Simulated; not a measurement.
`F/C=C(\F)CF` + H₂ → `C/C(F)=C\F` + H–F at 700 K and 1 bar (hydrogenolysis of a C–F bond).

Computed with an electronic-structure code on PBE0-D4/def2-TZVP structures; ΔE is electronic, products minus reactants. CCSD(T)/CBS adds triple-zeta CCSD(T) − MP2 to the extrapolated MP2 energy (def2 sets, frozen cores). This one scheme is used for every species. Double bonds are as drawn, so ΔE can hold a change between cis and trans. One conformer a species, not always the lowest.

```
      species  CCSD(T)/CBS energy (Eh)  H − E (kJ/mol)  S (J/(mol·K))
`F/C=C(\F)CF`               -415.28050           219.3          424.0
           H₂                 -1.17544            46.8          155.3
 `C/C(F)=C\F`               -316.10793           232.3          397.8
          H–F               -100.39570            45.2          198.5
```

H − E and S are ideal-gas, rigid-rotor, harmonic terms from PBE0-D4/def2-TZVP, for one conformer and one mirror image of each species. For small species the MP2-based limit differs from directly extrapolated CCSD(T) by up to some mEh (0.8 for H₂); such offsets cancel only in part. 1 Eh = 2625.50 kJ/mol, R = 8.31446 J/(mol·K).

**Question.** By hand: ΔE, ΔH, ΔS and ΔG.

**Answer.** ΔE = (-316.10793) + (-100.39570) − (-415.28050) − (-1.17544) = -0.04769 Eh = -125.2 kJ/mol. Δ(H − E) = 232.3 + 45.2 − 219.3 − 46.8 = 11.4, so ΔH = -113.8 kJ/mol. ΔS = 397.8 + 198.5 − 424.0 − 155.3 = 17.0 J/(mol·K). ΔG = -113.8 − 700 × (17.0)/1000 = -125.7 kJ/mol.

**Question.** By hand: the equilibrium constant, and the temperature at which ΔG would vanish if ΔH and ΔS stayed fixed.

**Answer.** log₁₀ K = −ΔG/(RT ln 10) = 9.4. ΔH and −TΔS have one sign here, so there is no such temperature.

ΔH outweighs TΔS. A doubt of 5 kJ/mol in ΔE shifts log₁₀ K by 0.4 here. Other conformers and mirror images would add mixing entropy, several J/(mol·K) or more a flexible species. These are equilibria of isolated gas molecules and say nothing of rates. Largest T1 diagnostic: 0.012 (customary marks: 0.02 for closed shells, 0.045 for open ones).

Wall-clock times of runs on species here (2 to 9 atoms): PBE0-D4/def2-TZVP relaxation (4 runs), 0.15 to 21 s each; PBE0-D4/def2-TZVP vibrational analysis (4 runs), 0.15 s to 1.8 min each. They ran on 2 to 4 threads of Arm Neoverse V1 (where recorded). Some hosts were shared with other jobs. The program was a development build.
